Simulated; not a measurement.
Born–Oppenheimer molecular dynamics of CH$_{5}$B (7 atoms, charge 0, multiplicity 1). It starts from a relaxed structure.

The calculation used RKS PBE-D4/def2-SVP.

| Property | Result |
| --- | --- |
| ensemble | NVT, Langevin thermostat |
| time step | 1 fs |
| steps asked | 150 |
| set temperature | 1000 K |
| friction | 0.005 /fs |
| seed | 97992 |

Frames 1 fs apart, positions in Å, forces in eV/Å.

Velocities at 20 fs (Å/ps):

```
B 10.46 2.22 -9.00
H 3.11 -4.81 -12.10
H -25.32 -20.55 26.48
C -0.61 0.87 1.89
H -10.04 4.09 0.78
H 26.14 -7.64 -23.87
H -2.31 -25.91 39.39
```

```xyz
7
Properties=species:S:1:pos:R:3:forces:R:3 time_fs=20 energy_less_start_eV=0.405 T=448
B 0.070 0.054 -0.068 -0.65 -0.62 1.16
H 0.087 0.626 1.048 0.45 -0.15 -0.66
H 0.951 -0.757 -0.388 -0.10 0.64 -0.05
C -1.326 0.058 -0.765 0.30 2.93 -2.97
H -1.985 -0.535 -0.175 -0.88 -1.73 0.65
H -1.946 1.044 -0.639 1.17 -0.88 -0.21
H -1.318 -0.147 -1.932 -0.29 -0.21 2.07
7
Properties=species:S:1:pos:R:3:forces:R:3 time_fs=21 energy_less_start_eV=0.281 T=619
B 0.081 0.056 -0.076 -1.26 -0.54 1.35
H 0.092 0.623 1.035 0.50 -0.01 -0.57
H 0.923 -0.773 -0.359 0.31 0.36 -0.26
C -1.326 0.060 -0.765 0.43 2.04 -1.96
H -2.001 -0.539 -0.170 -0.43 -1.30 0.42
H -1.914 1.028 -0.662 0.72 -0.24 -0.09
H -1.322 -0.175 -1.884 -0.27 -0.30 1.11
7
Properties=species:S:1:pos:R:3:forces:R:3 time_fs=22 energy_less_start_eV=0.252 T=700
B 0.092 0.058 -0.083 -1.88 -0.46 1.45
H 0.102 0.620 1.020 0.54 0.16 -0.44
H 0.896 -0.788 -0.331 0.73 0.01 -0.45
C -1.327 0.064 -0.766 0.53 0.62 -0.12
H -2.026 -0.556 -0.160 0.31 -0.58 -0.04
H -1.875 1.007 -0.684 0.01 0.81 0.03
H -1.329 -0.206 -1.824 -0.24 -0.56 -0.42
7
Properties=species:S:1:pos:R:3:forces:R:3 time_fs=23 energy_less_start_eV=0.382 T=599
B 0.102 0.061 -0.088 -2.29 -0.55 1.31
H 0.119 0.618 0.998 0.56 0.41 -0.17
H 0.875 -0.804 -0.307 0.98 -0.23 -0.56
C -1.327 0.067 -0.767 0.79 -0.73 1.79
H -2.050 -0.577 -0.152 0.93 0.09 -0.39
H -1.833 0.992 -0.707 -0.77 1.97 0.09
H -1.336 -0.245 -1.769 -0.21 -0.95 -2.07
7
Properties=species:S:1:pos:R:3:forces:R:3 time_fs=24 energy_less_start_eV=0.481 T=489
B 0.110 0.063 -0.091 -2.42 -0.87 0.95
H 0.142 0.618 0.972 0.58 0.70 0.20
H 0.861 -0.824 -0.290 1.02 -0.29 -0.59
C -1.326 0.069 -0.767 0.91 -1.53 2.47
H -2.062 -0.595 -0.151 1.23 0.56 -0.47
H -1.797 0.996 -0.728 -1.17 2.48 0.05
H -1.346 -0.296 -1.737 -0.17 -1.05 -2.61
7
Properties=species:S:1:pos:R:3:forces:R:3 time_fs=25 energy_less_start_eV=0.413 T=588
B 0.117 0.064 -0.093 -2.32 -1.30 0.56
H 0.169 0.625 0.948 0.60 0.93 0.50
H 0.854 -0.847 -0.283 0.88 -0.15 -0.55
C -1.323 0.071 -0.763 0.69 -1.63 1.56
H -2.061 -0.609 -0.157 1.24 0.81 -0.35
H -1.769 1.025 -0.747 -1.01 1.87 -0.06
H -1.357 -0.360 -1.734 -0.08 -0.52 -1.66
7
Properties=species:S:1:pos:R:3:forces:R:3 time_fs=26 energy_less_start_eV=0.323 T=725
B 0.123 0.064 -0.095 -2.04 -1.68 0.31
H 0.202 0.645 0.927 0.60 1.01 0.58
H 0.858 -0.871 -0.283 0.61 0.12 -0.45
C -1.321 0.071 -0.759 0.34 -1.25 0.07
H -2.047 -0.618 -0.168 1.03 0.90 -0.12
H -1.747 1.071 -0.766 -0.57 0.54 -0.15
H -1.367 -0.431 -1.747 0.04 0.36 -0.26
7
Properties=species:S:1:pos:R:3:forces:R:3 time_fs=27 energy_less_start_eV=0.335 T=608
B 0.126 0.061 -0.096 -1.65 -1.89 0.25
H 0.239 0.675 0.910 0.56 0.91 0.42
H 0.869 -0.894 -0.288 0.29 0.44 -0.32
C -1.318 0.071 -0.756 0.15 -0.62 -1.14
H -2.027 -0.622 -0.181 0.67 0.82 0.20
H -1.730 1.122 -0.784 -0.18 -0.79 -0.16
H -1.375 -0.497 -1.762 0.16 1.13 0.75
7
Properties=species:S:1:pos:R:3:forces:R:3 time_fs=28 energy_less_start_eV=0.411 T=524
B 0.128 0.056 -0.096 -1.21 -1.83 0.35
H 0.280 0.712 0.898 0.45 0.63 0.07
H 0.885 -0.912 -0.297 -0.01 0.70 -0.19
C -1.315 0.069 -0.754 0.28 0.00 -1.96
H -2.002 -0.618 -0.191 0.19 0.58 0.55
H -1.715 1.163 -0.803 0.05 -1.70 -0.11
H -1.380 -0.549 -1.772 0.25 1.62 1.28
7
Properties=species:S:1:pos:R:3:forces:R:3 time_fs=29 energy_less_start_eV=0.470 T=427
B 0.129 0.048 -0.096 -0.74 -1.51 0.55
H 0.324 0.752 0.887 0.29 0.25 -0.35
H 0.905 -0.921 -0.307 -0.25 0.84 -0.07
C -1.312 0.068 -0.753 0.58 0.46 -2.47
H -1.974 -0.611 -0.193 -0.32 0.26 0.91
H -1.702 1.185 -0.825 0.13 -2.14 -0.03
H -1.384 -0.584 -1.770 0.32 1.84 1.46
7
Properties=species:S:1:pos:R:3:forces:R:3 time_fs=30 energy_less_start_eV=0.467 T=417
B 0.129 0.039 -0.095 -0.31 -1.02 0.72
H 0.367 0.795 0.875 0.09 -0.18 -0.73
H 0.922 -0.923 -0.319 -0.42 0.87 0.03
C -1.310 0.068 -0.753 0.85 0.61 -2.58
H -1.951 -0.604 -0.185 -0.66 0.07 1.14
H -1.690 1.188 -0.848 0.11 -2.20 0.06
H -1.386 -0.602 -1.754 0.35 1.85 1.36
7
Properties=species:S:1:pos:R:3:forces:R:3 time_fs=31 energy_less_start_eV=0.380 T=533
B 0.127 0.029 -0.093 0.06 -0.47 0.78
H 0.412 0.835 0.856 -0.12 -0.55 -0.98
H 0.935 -0.917 -0.335 -0.50 0.79 0.12
C -1.307 0.068 -0.755 0.97 0.33 -2.12
H -1.936 -0.600 -0.165 -0.70 0.14 1.10
H -1.674 1.172 -0.869 -0.04 -1.85 0.12
H -1.383 -0.605 -1.725 0.33 1.63 0.97
```

Of the whole run (150 fs, mean temperature of the second half 836 K): The mean temperature of the second half is 16 % below the set value. A run of 0.15 ps of so small a system gives no equilibrium averages.

The run took 110 s on 1 thread of Arm Neoverse V2, on a shared host, peak memory 0.089 GiB.
